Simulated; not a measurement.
A run for the program: U-PBE/cc-pVTZ on BH, a point of a bond scan (R = 1.480 Å).

Input:
```yaml
crystal:
  periodic: [false, false, false]
  atoms:
    - {symbol: B, position_ang: [-0.00000000, -0.00000000, -0.20550988]}
    - {symbol: H, position_ang: [0.00000000, 0.00000000, 1.27416126]}
basis:
  gaussian:
    orbitals: cc-pVTZ
hamiltonian:
  xc: {name: PBE}
magnetization: {spin_polarized: true, initial_magnetization: 0}
```

**Question.** Predict the final total energy.

**Answer.** -25.2276 hartree.
